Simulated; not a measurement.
System: rock-salt CaTe. Method: PBE0-D3(BJ) (PAW).

Run with plane-wave cutoff 460 eV, 8×8×8 k mesh, Fermi–Dirac smearing 0.01 eV, scalar-relativistic PAW data made under PBE.

Properties against volume:

| V (Å³/atom) | P (GPa) | direct gap at Γ (eV) | smallest gap on the k mesh (eV) |
|---|---|---|---|
| 29.169 | 2.61 | 4.538 | 2.611 |
| 29.936 | 1.26 | 4.583 | 2.709 |
| 30.704 | 0.07 | 4.622 | 2.798 |
| 31.298 | -0.75 | 4.648 | 2.863 |
| 32.239 | -1.90 | 4.568 | 2.957 |

The fundamental gap (2.80 eV at the equilibrium volume, on the SCF mesh) lies elsewhere than Γ–Γ.

Spin–orbit coupling is not included; with these elements it can move the gap by several tenths of an eV or more.

The program is a code for electronic structure.
